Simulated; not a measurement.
**BSiH3 (triplet): trial inputs and their diagnosis at distance B1–H4 along a hydrogen transfer = 1.983 Å**

2 inputs are run for BSiH3 (triplet) as typed; the log has to tell whether the result can be used and what must change.

The runs use an electronic-structure code, Gaussian basis; the settings change from run to run.

11 further runs of the same task are left out: 3 for a known fault of the program, 7 that didn't finish, 1 set aside as unsound or not needed.

**1. What is computed**

The geometry derives from fragments relaxed apart (PBE0/def2-TZVP) and kept rigid, so it is no stationary point. A hydrogen atom is moved between rigid fragments.

5 atoms, charge 0, spin multiplicity 3.

Atoms are counted from 1 here; the program's logs count them from 0.

Bond lengths: B1–H2 1.193 Å, B1–H3 1.193 Å, H4–Si5 1.440 Å. Angles: H2–B1–H3 120.0°.

**2. Try 1**

Contents of in.yaml:

```yaml
crystal:
  periodic: [false, false, false]
  atoms:
    - {symbol: B, position_ang: [-2.312303, 0.000000, 0.000000]}
    - {symbol: H, position_ang: [-2.909036, 1.033571, 0.000000]}
    - {symbol: H, position_ang: [-2.909036, -1.033571, 0.000000]}
    - {symbol: H, position_ang: [-0.329303, 0.000000, 0.000000]}
    - {symbol: Si, position_ang: [1.110697, 0.000000, 0.000000]}
basis:
  gaussian: {orbitals: cc-pVDZ}
magnetization: {spin_polarized: false, initial_magnetization: 2}
correlation: {method: fic_mrcisd_q, electrons: outside_noble_gas, active_space: {window: {electrons: 4, orbitals: 4}, states: [{multiplicity: 3, weights: [1, 1]}], root: 5}}
```

Started as:

```console
dft run in.yaml --threads 1 --pin off --events-out ev --progress --plain --max-ram 2393MiB
```

Standard output:

```text
Error: the active space averages no state 5, counted from zero
```

It took 0.03 s on 1 thread of Arm Neoverse V1, shared host.

What is wrong: The run was refused. The root asked for lies beyond the states averaged. Fix: average more states or name a lower root.

**3. Try 2**

Contents of in.yaml:

```yaml
crystal:
  periodic: [false, false, false]
  atoms:
    - {symbol: B, position_ang: [-2.312303, 0.000000, 0.000000]}
    - {symbol: H, position_ang: [-2.909036, 1.033571, 0.000000]}
    - {symbol: H, position_ang: [-2.909036, -1.033571, 0.000000]}
    - {symbol: H, position_ang: [-0.329303, 0.000000, 0.000000]}
    - {symbol: Si, position_ang: [1.110697, 0.000000, 0.000000]}
basis:
  gaussian: {orbitals: def2-mTZVP}
magnetization: {spin_polarized: false, initial_magnetization: 2}
hamiltonian: {xc: {name: B3LYP}}
correlation: {method: fic_mrcisd_q, electrons: outside_noble_gas}
accuracy: high
```

Same command.

Standard output:

```text
Error: this correlation method needs an active space: name one as the reference
```

Run time: 0.03 s. Hardware: 1 thread of Arm Neoverse V1, shared host.

**Diagnosis.** The run was refused. This method needs an active space and has none. Fix: add an active_space block.

**4. How the runs ended**

```
try                      level    ended                                               cause    time
  1      MRCISD+Q(4,4)/cc-pVDZ  refused  the root asked for lies beyond the states averaged  0.03 s
  2  'fic_mrcisd_q'/def2-mTZVP  refused      this method needs an active space and has none  0.03 s
```

2 refused.
